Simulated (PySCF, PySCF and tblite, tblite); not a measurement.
**C3H6Cl2: conformers and averaged spectra**

Aim: find the conformers of C3H6Cl2 (`C[C@H](Cl)CCl`), weigh them, and average their properties.

Programs: PySCF 2.14.0 with density-fitted response routines of our own, and tblite 0.8.0. All values are computed, except where a source is named. Atoms count from 0 throughout.

### 1 The starting structure

11 atoms, charge 0, multiplicity 1; geometry from: MMFF94s geometry.

Bonds of the start (Å): C0–C1 1.53, C0–H5 1.09, C0–H6 1.09, C0–H7 1.09, C1–C3 1.52, C1–Cl2 1.81, C1–H8 1.08, C3–Cl4 1.77, C3–H10 1.10, C3–H9 1.10.

### 2 GFN2-xTB relaxation, conformer 1

What the job is given:

```
{"job": {"xc": "GFN2-xTB", "basis": "xTB", "kind": "relax"}, "charge": 0, "multiplicity": 1}
C      1.088100     0.513400    -0.515300
C     -0.058100     0.348400     0.481900
Cl     0.669700    -0.019100     2.103200
C     -1.026400    -0.767900     0.115100
Cl    -1.914800    -0.421500    -1.374400
H      1.638200    -0.414600    -0.648400
H      1.780800     1.295100    -0.189300
H      0.705800     0.825100    -1.490400
H     -0.587100     1.287800     0.602800
H     -0.509500    -1.729100    -0.016200
H     -1.781300    -0.915000     0.904900
```

Run with:

```
$ OMP_NUM_THREADS=1 python ens_run.py task.json out
```

This one command runs the whole study; its stages follow in the order run.

Log:

```text
step      E/eV     max force
  0    -505.73601    0.845
  1    -505.75183    0.292
  2    -505.75750    0.185
  3    -505.76171    0.189
  4    -505.76459    0.177
  5    -505.76632    0.107
  6    -505.76739    0.087
  7    -505.76808    0.083
  8    -505.76862    0.068
  9    -505.76898    0.055
 10    -505.76918    0.038
 11    -505.76918    0.038
 12    -505.76925    0.030
 13    -505.76948    0.033
 14    -505.76959    0.035
 15    -505.76975    0.042
 16    -505.76989    0.035
 17    -505.77006    0.037
 18    -505.77019    0.034
 19    -505.77028    0.024
 20    -505.77034    0.023
 21    -505.77040    0.020
 22    -505.77047    0.023
 23    -505.77052    0.019
 24    -505.77055    0.011
 25    -505.77056    0.010
 26    -505.77057    0.011
 27    -505.77059    0.013
 28    -505.77062    0.016
 29    -505.77066    0.018
 30    -505.77069    0.019
 31    -505.77073    0.020
 32    -505.77077    0.020
 33    -505.77081    0.019
 34    -505.77086    0.017
 35    -505.77089    0.017
 36    -505.77092    0.014
 37    -505.77095    0.014
 38    -505.77099    0.013
 39    -505.77102    0.014
 40    -505.77104    0.015
 41    -505.77106    0.013
 42    -505.77108    0.009
 43    -505.77109    0.007
 44    -505.77109    0.006
 45    -505.77110    0.006
 46    -505.77110    0.006
 47    -505.77110    0.004
```

Gain 0.035 eV; displacement 0.05 Å root mean square.

**GFN2-xTB relaxation, conformer 2**

What the job is given:

```
{"job": {"xc": "GFN2-xTB", "basis": "xTB", "kind": "relax"}, "charge": 0, "multiplicity": 1}
C     -1.320200     0.053600     0.155000
C      0.093400     0.561800    -0.044000
Cl     0.200400     1.437400    -1.587500
C      1.090100    -0.597600    -0.009600
Cl     2.782700    -0.046400     0.035000
H     -2.047500     0.886800     0.141900
H     -1.432400    -0.451700     1.115100
H     -1.609800    -0.644500    -0.627300
H      0.335900     1.276500     0.756800
H      0.944000    -1.206700     0.907400
H      0.968800    -1.266600    -0.868600
```

Log:

```text
step      E/eV     max force
  0    -505.67124    0.807
  1    -505.69129    0.378
  2    -505.69615    0.176
  3    -505.69894    0.155
  4    -505.70104    0.137
  5    -505.70238    0.125
  6    -505.70306    0.059
  7    -505.70347    0.063
  8    -505.70390    0.081
  9    -505.70429    0.082
 10    -505.70451    0.045
 11    -505.70463    0.034
 12    -505.70463    0.034
 13    -505.70468    0.032
 14    -505.70482    0.019
 15    -505.70484    0.016
 16    -505.70491    0.015
 17    -505.70495    0.016
 18    -505.70499    0.015
 19    -505.70502    0.015
 20    -505.70504    0.016
 21    -505.70507    0.022
 22    -505.70512    0.030
 23    -505.70516    0.024
 24    -505.70518    0.010
 25    -505.70519    0.010
 26    -505.70520    0.012
 27    -505.70521    0.019
 28    -505.70523    0.019
 29    -505.70525    0.010
 30    -505.70526    0.009
 31    -505.70527    0.009
 32    -505.70528    0.013
 33    -505.70529    0.012
 34    -505.70530    0.008
 35    -505.70531    0.007
 36    -505.70531    0.009
 37    -505.70532    0.010
 38    -505.70533    0.007
 39    -505.70533    0.008
 40    -505.70534    0.009
 41    -505.70535    0.010
 42    -505.70536    0.010
 43    -505.70537    0.005
 44    -505.70537    0.002
```

The energy fell by 0.034 eV, and the atoms moved 0.03 Å (root mean square).

GFN2-xTB relaxation, conformer 3:

What the job is given:

```
{"job": {"xc": "GFN2-xTB", "basis": "xTB", "kind": "relax"}, "charge": 0, "multiplicity": 1}
C     -1.238600     0.230300    -0.313500
C     -0.027200    -0.602900     0.017500
Cl    -0.283400    -1.471400     1.577900
C      1.283700     0.197000     0.046900
Cl     1.283000     1.544900     1.218500
H     -1.101900     0.769300    -1.257800
H     -1.473400     0.972900     0.461200
H     -2.125100    -0.398100    -0.428500
H      0.082600    -1.395000    -0.730100
H      2.125300    -0.459100     0.316300
H      1.480600     0.614900    -0.934400
```

Log:

```text
step      E/eV     max force
  0    -505.66169    0.848
  1    -505.67653    0.214
  2    -505.68031    0.181
  3    -505.68538    0.194
  4    -505.68753    0.143
  5    -505.68922    0.119
  6    -505.69090    0.110
  7    -505.69268    0.111
  8    -505.69384    0.081
  9    -505.69446    0.068
 10    -505.69490    0.065
 11    -505.69544    0.072
 12    -505.69604    0.080
 13    -505.69648    0.052
 14    -505.69669    0.037
 15    -505.69669    0.037
 16    -505.69676    0.029
 17    -505.69693    0.020
 18    -505.69697    0.020
 19    -505.69710    0.027
 20    -505.69719    0.031
 21    -505.69731    0.027
 22    -505.69742    0.029
 23    -505.69756    0.033
 24    -505.69767    0.027
 25    -505.69775    0.021
 26    -505.69780    0.023
 27    -505.69785    0.023
 28    -505.69792    0.028
 29    -505.69801    0.029
 30    -505.69810    0.026
 31    -505.69818    0.028
 32    -505.69826    0.026
 33    -505.69834    0.027
 34    -505.69841    0.023
 35    -505.69845    0.019
 36    -505.69848    0.017
 37    -505.69851    0.021
 38    -505.69855    0.018
 39    -505.69858    0.016
 40    -505.69860    0.012
 41    -505.69862    0.012
 42    -505.69864    0.013
 43    -505.69866    0.013
 44    -505.69867    0.009
 45    -505.69868    0.008
 46    -505.69869    0.011
 47    -505.69871    0.011
 48    -505.69872    0.009
 49    -505.69872    0.006
 50    -505.69873    0.005
 51    -505.69873    0.006
 52    -505.69873    0.006
 53    -505.69874    0.008
 54    -505.69874    0.007
 55    -505.69875    0.006
 56    -505.69876    0.009
 57    -505.69876    0.010
 58    -505.69877    0.009
 59    -505.69878    0.008
 60    -505.69879    0.008
 61    -505.69880    0.008
 62    -505.69881    0.006
 63    -505.69881    0.003
```

Relaxing gained 0.037 eV and moved the atoms by 0.06 Å on average (rms).

### 3 DFT optimisation, start 1: PBE0-D3(BJ)/def2-SVP

What the job is given:

```
{"job": {"kind": "geom", "xc": "PBE0", "basis": "def2-SVP", "d3": "d3bj", "grid": 1, "maxiter": 40}, "charge": 0, "multiplicity": 1}
C      1.079824     0.507467    -0.520257
C     -0.047265     0.351572     0.482114
Cl     0.637263    -0.046509     2.095160
C     -1.010438    -0.768376     0.127764
Cl    -1.892722    -0.362210    -1.366831
H      1.651585    -0.414601    -0.596887
H      1.747630     1.309453    -0.217330
H      0.663003     0.746702    -1.496124
H     -0.590196     1.291767     0.608124
H     -0.477367    -1.702290    -0.051947
H     -1.755892    -0.910304     0.910252
```

Log:

```text
step      E/eV     max force
  0    -28232.51558   0.5434
  1    -28232.53210   0.1392
  2    -28232.53276   0.0234
```

Wall time 9.7 s (1 thread of Intel Xeon Platinum 8488C, shared host); peak memory 0.45 GiB.

The energy fell by 0.017 eV, and the atoms moved 0.02 Å (root mean square).

### 4 DFT optimisation, start 2: PBE0-D3(BJ)/def2-SVP

What the job is given:

```
{"job": {"kind": "geom", "xc": "PBE0", "basis": "def2-SVP", "d3": "d3bj", "grid": 1, "maxiter": 40}, "charge": 0, "multiplicity": 1}
C     -1.338151     0.051517     0.159373
C      0.090125     0.542215    -0.010286
Cl     0.230028     1.420293    -1.569440
C      1.078895    -0.610664    -0.000568
Cl     2.759524    -0.017942    -0.001702
H     -2.029590     0.887747     0.104423
H     -1.450333    -0.432188     1.127265
H     -1.591666    -0.659732    -0.622701
H      0.347916     1.267452     0.765529
H      0.952285    -1.206176     0.904341
H      0.956392    -1.239851    -0.882198
```

Log:

```text
step      E/eV     max force
  0    -28232.43412   0.7040
  1    -28232.45296   0.1684
  2    -28232.45373   0.0224
```

Run time: 9.4 s. Hardware: 1 thread of Intel Xeon Platinum 8488C, shared host; peak memory 0.45 GiB.

Relaxing gained 0.020 eV and moved the atoms by 0.02 Å on average (rms).

### 5 DFT optimisation, start 3: PBE0-D3(BJ)/def2-SVP

What the job is given:

```
{"job": {"kind": "geom", "xc": "PBE0", "basis": "def2-SVP", "d3": "d3bj", "grid": 1, "maxiter": 40}, "charge": 0, "multiplicity": 1}
C     -1.238264     0.240791    -0.321899
C     -0.021959    -0.611014    -0.009829
Cl    -0.265042    -1.449850     1.559207
C      1.272802     0.183599     0.046578
Cl     1.192644     1.497127     1.248295
H     -1.114164     0.712495    -1.294655
H     -1.359651     1.014521     0.431878
H     -2.134245    -0.373836    -0.340386
H      0.095508    -1.405249    -0.753564
H      2.110419    -0.454000     0.329348
H      1.467378     0.648087    -0.920937
```

Log:

```text
step      E/eV     max force
  0    -28232.45720   0.5565
  1    -28232.47657   0.1373
  2    -28232.47821   0.0478
  3    -28232.47865   0.0220
```

It took 12 s on 1 thread of Intel Xeon Platinum 8488C, shared host; peak memory 0.45 GiB.

Gain 0.021 eV; displacement 0.03 Å root mean square.

### 6 Shieldings, conformer 1: PBE0/pcSseg-1

What the job is given:

```
{"job": {"xc": "PBE0", "basis": "pcSseg-1", "kind": "nmr", "pop": true}, "charge": 0, "multiplicity": 1}
C      1.085328     0.517598    -0.521830
C     -0.038420     0.340342     0.471976
Cl     0.631440    -0.071367     2.096423
C     -1.019140    -0.764419     0.125190
Cl    -1.902817    -0.383919    -1.380520
H      1.674268    -0.407832    -0.610462
H      1.756499     1.328756    -0.208404
H      0.666076     0.764436    -1.508578
H     -0.590340     1.281674     0.609763
H     -0.494576    -1.718140    -0.022276
H     -1.762892    -0.884458     0.922757
```

Log:

```text
coarse grid: 10232 points
cycle   1  E = -1037.7830373832  dE =  3.405e-01  |g| = 3.147e-01  |ddm| = 2.811e+00
cycle   2  E = -1037.7782310533  dE =  4.806e-03  |g| = 3.651e-01  |ddm| = 6.967e-01
cycle   3  E = -1037.8093858682  dE = -3.115e-02  |g| = 5.318e-02  |ddm| = 3.725e-01
cycle   4  E = -1037.8099790585  dE = -5.932e-04  |g| = 2.255e-02  |ddm| = 6.096e-02
cycle   5  E = -1037.8101018241  dE = -1.228e-04  |g| = 4.424e-03  |ddm| = 2.274e-02
cycle   6  E = -1037.8101065832  dE = -4.759e-06  |g| = 1.101e-03  |ddm| = 5.703e-03
final grid: 89352 points
cycle   7  E = -1037.8378592716  dE = -2.929e-05  |g| = 7.247e-03  |ddm| = 2.200e-02
cycle   8  E = -1037.8378524589  dE =  6.813e-06  |g| = 8.573e-03  |ddm| = 1.236e-02
cycle   9  E = -1037.8378708509  dE = -1.839e-05  |g| = 1.298e-03  |ddm| = 7.971e-03
cycle  10  E = -1037.8378711937  dE = -3.428e-07  |g| = 2.454e-04  |ddm| = 1.522e-03
cycle  11  E = -1037.8378712078  dE = -1.401e-08  |g| = 4.313e-05  |ddm| = 2.033e-04
cycle  12  E = -1037.8378712082  dE = -4.297e-10  |g| = 1.019e-05  |ddm| = 5.281e-05
converged SCF energy = -1037.8378712082

GIAO shielding tensors (ppm)
atom      isotropic    diamagn.    paramagn.     s11        s22        s33       span
  0 C      161.347     246.751     -85.404    148.519    152.966    182.557     34.038
  1 C      123.548     245.154    -121.605     93.382    116.089    161.175     67.793
  2 Cl     757.364    1146.690    -389.325    557.168    655.859   1059.065    501.897
  3 C      130.652     246.210    -115.558    100.705    130.587    160.664     59.959
  4 Cl     848.376    1146.125    -297.749    680.827    790.785   1073.517    392.690
  5 H       30.295      28.853       1.442     27.266     27.907     35.710      8.444
  6 H       29.731      28.352       1.379     25.383     27.509     36.301     10.919
  7 H       29.298      28.573       0.725     23.329     29.486     35.080     11.751
  8 H       27.664      29.429      -1.765     23.467     27.836     31.688      8.221
  9 H       28.206      28.695      -0.489     22.843     29.051     32.724      9.881
 10 H       27.717      28.545      -0.828     20.881     29.540     32.730     11.849
```

It took 11 s on 1 thread of Intel Xeon Platinum 8488C, shared host; peak memory 0.66 GiB.

In short: HOMO -8.64 eV, LUMO 0.25 eV; dipole 0.55 D.

The fields below are evaluated on a grid from the run's orbitals.

Frontier orbitals at PBE0/pcSseg-1, with the share of their density that lies nearest to each atom:

| orbital | energy (eV) | lies on |
| --- | --- | --- |
| HOMO | -8.64 | Cl2, Cl4 about 40 % each |
| LUMO | 0.25 | Cl2 31 %; C1 22 %; Cl4 22 % |

ELF in a plane through or near 5 of the atoms.

Ten even steps from '0' (0.00) to '9' (1.00):
```
0000000000000000000000000000
0000000000000000000000000000
0000000000123332200000000000
0000000013466776531000000000
0000000036789898853000000000
0000000036887578851000000000
0000000001467776300023000000
0000012100025773104899610000
0000389973144125448999930000
0000799998688228868999410000
0000699997368547745531000000
0000024468885102588643110000
0000000289998005732388630000
0000000399997028837489751000
0000000179950048974788640000
0000000001100037787765310000
0000000000000002332211000000
0000000000000000000000000000
0000000000000000000000000000
0000000000000000000000000000
```
The map spans 9.6 Å across and 9.5 Å up, centred on the molecule. Atoms in the plane (x, y in Å): C1 (-0.1, 0.5), Cl4 (1.6, -1.7), H6 (-2.2, 0.1), H7 (-1.2, -1.4), H10 (2.1, 0.6).

log10 of the density (e/Å³) in the same plane.

Ten even steps from '0' (-4.0) to '9' (1.9):
```
0000000000000110000000000000
0000000001122222110000000000
0000000122334443322100000000
0000001133445554433210000000
0000001234566666543311000000
0000002244566776543321100000
0000112334566666544433210000
0001223444456665555554321000
0001334555566776656665431000
0012346666667777666665431000
0012345667766666666654331000
0001234566666555666655432100
0001223456765445677766442100
0000123455655456689866542200
0000012234444445677765432100
0000001122332344566554432100
0000000000111223344433221000
0000000000000112233222100000
0000000000000000011100000000
0000000000000000000000000000
```
The map spans 9.6 Å across and 9.5 Å up, centred on the molecule. Atoms in the plane (x, y in Å): C1 (-0.1, 0.5), Cl4 (1.6, -1.7), H6 (-2.2, 0.1), H7 (-1.2, -1.4), H10 (2.1, 0.6).

On the surface of density 0.002 e/bohr³ the electrostatic potential runs from -0.53 V near Cl2 to 1.05 V near H9.

### 7 Single-point energy, conformer 1: PBE0/def2-TZVP

The job, as its differences from that of step 6:

```diff
@@ -1,2 +1,2 @@
-{"job": {"xc": "PBE0", "basis": "pcSseg-1", "kind": "nmr", "pop": true}, "charge": 0, "multiplicity": 1}
+{"job": {"xc": "PBE0", "basis": "def2-TZVP", "kind": "sp"}, "charge": 0, "multiplicity": 1}
 C      1.085328     0.517598    -0.521830
```

Log:

```text
coarse grid: 10232 points
cycle   1  E = -1037.9426971446  dE =  3.273e-01  |g| = 3.196e-01  |ddm| = 2.343e+00
cycle   2  E = -1037.9396498468  dE =  3.047e-03  |g| = 3.564e-01  |ddm| = 5.976e-01
cycle   3  E = -1037.9685900229  dE = -2.894e-02  |g| = 6.074e-02  |ddm| = 3.000e-01
cycle   4  E = -1037.9692870959  dE = -6.971e-04  |g| = 2.969e-02  |ddm| = 6.697e-02
cycle   5  E = -1037.9695006773  dE = -2.136e-04  |g| = 4.866e-03  |ddm| = 2.526e-02
cycle   6  E = -1037.9695062475  dE = -5.570e-06  |g| = 1.561e-03  |ddm| = 6.041e-03
final grid: 89352 points
cycle   7  E = -1037.9631981728  dE = -4.662e-05  |g| = 7.277e-03  |ddm| = 4.626e-02
cycle   8  E = -1037.9631912117  dE =  6.961e-06  |g| = 8.698e-03  |ddm| = 1.127e-02
cycle   9  E = -1037.9632097439  dE = -1.853e-05  |g| = 1.436e-03  |ddm| = 7.094e-03
cycle  10  E = -1037.9632101824  dE = -4.385e-07  |g| = 2.495e-04  |ddm| = 1.322e-03
cycle  11  E = -1037.9632101959  dE = -1.345e-08  |g| = 6.926e-05  |ddm| = 2.105e-04
cycle  12  E = -1037.9632101970  dE = -1.100e-09  |g| = 1.341e-05  |ddm| = 7.331e-05
cycle  13  E = -1037.9632101970  dE = -4.138e-11  |g| = 4.264e-06  |ddm| = 1.404e-05
converged SCF energy = -1037.9632101970
```

Wall time 7.3 s (1 thread of Intel Xeon Platinum 8488C, shared host); peak memory 0.83 GiB.

Key values: HOMO -8.54 eV, LUMO 0.26 eV; dipole 0.52 D.

### 8 Shieldings, conformer 2: PBE0/pcSseg-1

What the job is given:

```
{"job": {"xc": "PBE0", "basis": "pcSseg-1", "kind": "nmr", "pop": false}, "charge": 0, "multiplicity": 1}
C     -1.331367     0.047888     0.154687
C      0.089535     0.542786    -0.021665
Cl     0.229086     1.445188    -1.569633
C      1.086727    -0.596025     0.001516
Cl     2.773883    -0.036695    -0.009046
H     -2.037898     0.887803     0.112143
H     -1.443907    -0.451660     1.130064
H     -1.598859    -0.665784    -0.639137
H      0.351882     1.266565     0.764060
H      0.943849    -1.185596     0.919301
H      0.942494    -1.251801    -0.868254
```

Log:

```text
coarse grid: 10232 points
cycle   1  E = -1037.7772022653  dE =  3.559e-01  |g| = 3.198e-01  |ddm| = 2.813e+00
cycle   2  E = -1037.7716577735  dE =  5.544e-03  |g| = 3.795e-01  |ddm| = 7.927e-01
cycle   3  E = -1037.8058959348  dE = -3.424e-02  |g| = 5.765e-02  |ddm| = 4.191e-01
cycle   4  E = -1037.8066071210  dE = -7.112e-04  |g| = 2.303e-02  |ddm| = 6.500e-02
cycle   5  E = -1037.8067357007  dE = -1.286e-04  |g| = 4.222e-03  |ddm| = 2.395e-02
cycle   6  E = -1037.8067400857  dE = -4.385e-06  |g| = 1.340e-03  |ddm| = 5.938e-03
final grid: 89352 points
cycle   7  E = -1037.8353654424  dE = -3.035e-05  |g| = 7.388e-03  |ddm| = 1.962e-02
cycle   8  E = -1037.8353577449  dE =  7.698e-06  |g| = 8.899e-03  |ddm| = 1.284e-02
cycle   9  E = -1037.8353777205  dE = -1.998e-05  |g| = 1.325e-03  |ddm| = 8.414e-03
cycle  10  E = -1037.8353780776  dE = -3.571e-07  |g| = 2.606e-04  |ddm| = 1.613e-03
cycle  11  E = -1037.8353780935  dE = -1.592e-08  |g| = 4.724e-05  |ddm| = 2.159e-04
cycle  12  E = -1037.8353780941  dE = -5.166e-10  |g| = 1.140e-05  |ddm| = 5.962e-05
converged SCF energy = -1037.8353780941

GIAO shielding tensors (ppm)
atom      isotropic    diamagn.    paramagn.     s11        s22        s33       span
  0 C      159.579     246.869     -87.290    138.829    154.379    185.528     46.699
  1 C      120.431     245.413    -124.982     93.014    126.903    141.377     48.363
  2 Cl     766.206    1146.551    -380.345    605.727    634.485   1058.404    452.677
  3 C      127.801     245.906    -118.105     99.905    131.581    151.916     52.011
  4 Cl     845.431    1145.178    -299.747    667.868    789.872   1078.553    410.685
  5 H       29.552      28.384       1.168     24.937     27.610     36.110     11.174
  6 H       30.119      29.155       0.964     25.317     27.555     37.483     12.167
  7 H       30.019      28.987       1.032     26.678     28.147     35.232      8.554
  8 H       27.600      29.437      -1.836     25.043     25.419     32.338      7.295
  9 H       27.912      28.935      -1.024     21.108     29.120     33.506     12.398
 10 H       28.109      28.462      -0.353     23.024     28.308     32.995      9.972
```

It took 7.2 s on 1 thread of Intel Xeon Platinum 8488C, shared host; peak memory 0.67 GiB.

This run: HOMO -8.44 eV, LUMO 0.38 eV; dipole 3.18 D.

### 9 Single-point energy, conformer 2: PBE0/def2-TZVP

The job, as its differences from that of step 8:

```diff
@@ -1,2 +1,2 @@
-{"job": {"xc": "PBE0", "basis": "pcSseg-1", "kind": "nmr", "pop": false}, "charge": 0, "multiplicity": 1}
+{"job": {"xc": "PBE0", "basis": "def2-TZVP", "kind": "sp"}, "charge": 0, "multiplicity": 1}
 C     -1.331367     0.047888     0.154687
```

Log:

```text
coarse grid: 10232 points
cycle   1  E = -1037.9369042949  dE =  3.426e-01  |g| = 3.246e-01  |ddm| = 2.327e+00
cycle   2  E = -1037.9332347222  dE =  3.670e-03  |g| = 3.704e-01  |ddm| = 8.103e-01
cycle   3  E = -1037.9652272588  dE = -3.199e-02  |g| = 6.607e-02  |ddm| = 3.891e-01
cycle   4  E = -1037.9660646930  dE = -8.374e-04  |g| = 3.081e-02  |ddm| = 7.077e-02
cycle   5  E = -1037.9662960817  dE = -2.314e-04  |g| = 4.236e-03  |ddm| = 2.423e-02
cycle   6  E = -1037.9663001547  dE = -4.073e-06  |g| = 1.810e-03  |ddm| = 5.711e-03
final grid: 89352 points
cycle   7  E = -1037.9608062727  dE = -4.940e-05  |g| = 7.494e-03  |ddm| = 4.441e-02
cycle   8  E = -1037.9607982595  dE =  8.013e-06  |g| = 9.112e-03  |ddm| = 1.141e-02
cycle   9  E = -1037.9608187760  dE = -2.052e-05  |g| = 1.480e-03  |ddm| = 7.010e-03
cycle  10  E = -1037.9608192432  dE = -4.671e-07  |g| = 2.643e-04  |ddm| = 1.430e-03
cycle  11  E = -1037.9608192584  dE = -1.527e-08  |g| = 7.226e-05  |ddm| = 2.155e-04
cycle  12  E = -1037.9608192596  dE = -1.171e-09  |g| = 1.516e-05  |ddm| = 8.575e-05
cycle  13  E = -1037.9608192597  dE = -5.321e-11  |g| = 3.918e-06  |ddm| = 1.824e-05
converged SCF energy = -1037.9608192597
```

Run time: 8 s. Hardware: 1 thread of Intel Xeon Platinum 8488C, shared host; peak memory 0.83 GiB.

This run: HOMO -8.37 eV, LUMO 0.37 eV; dipole 2.98 D.

[end of part 1 of 4]
